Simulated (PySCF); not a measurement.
Ligand series Pt(CO)3L. All species are isolated molecules in the gas phase. One relaxed conformer stands for each flexible species; it need not be the lowest. Multiplicities are imposed; where one is given, others were not computed. Strings in code marks are SMILES.

A: free ligand C2H2 (`C#C`)
B: free ligand CNH
C: L = S(CH3)2
D: L = CO ([Pt(CO)4])

Problem. Put the candidates in order of HOMO, lowest first, for PBE-D3(BJ)/def2-TZVP // TPSS-D3(BJ)/def2-SVP (PySCF 2.14.0).

Solution. B (-7.60 eV), A (-7.11 eV), D (-6.70 eV), C (-5.46 eV)
